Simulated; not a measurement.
in.yaml

```yaml
crystal:
  periodic: [false, false, false]
  atoms:
    - {symbol: P, position_ang: [0.000000, 0.000000, 0.000000]}
    - {symbol: H, position_ang: [0.000000, 0.000000, 1.427400]}
basis:
  gaussian: {orbitals: aug-cc-pVDZ}
magnetization: {spin_polarized: false}
hamiltonian: {xc: hf}
output: {forces: true, orbitals: {seedname: orbitals}}
```

```sh
$ dft run in.yaml --threads 1 --pin off --events-out ev --progress --plain --max-ram 2393MiB
```

Question: Roughly how long does this take on 1 thread of Arm Neoverse V1, shared host, and how much host memory?

Answer: 0.21 s wall and 0.14 GiB.

```
365 factors; integrals over basis functions are off by at most 1.1e-3 eV
mean field evaluation 1: about -9284.6950 eV, gradient 5.8e0 eV
mean field evaluation 2: about -9284.6951 eV, gradient 5.8e0 eV
mean field evaluation 4: about -9284.9041 eV, gradient 3.5e-1 eV
mean field evaluation 8: about -9284.9051 eV, gradient 6.3e-5 eV
mean field -9284.90513761 eV, -341.2139702724 hartree, gradient 6.3e-5 eV, S^2 0.000000; 0 other end points of the search recorded, 0 dependent functions left out
the calculation of the forces begins
reference -9284.90513761 eV, -341.2139702724 hartree; 8, 8 occupied and 28, 28 virtual orbitals, 365 factors
Total energy: -9284.90513761 eV, -341.2139702724 hartree
Atom 0 at     0.000000     0.000000     0.000000 Å, force    -0.000000    -0.000000     0.078379 eV/Å
Atom 1 at     0.000000     0.000000     1.427400 Å, force    -0.000000    -0.000000    -0.078379 eV/Å
Dipole moment:    -0.000000    -0.000000     0.118027 e Å
```

Forces (eV/Å):
```
P    0.000  0.000  0.078
H    0.000  0.000 -0.078
```
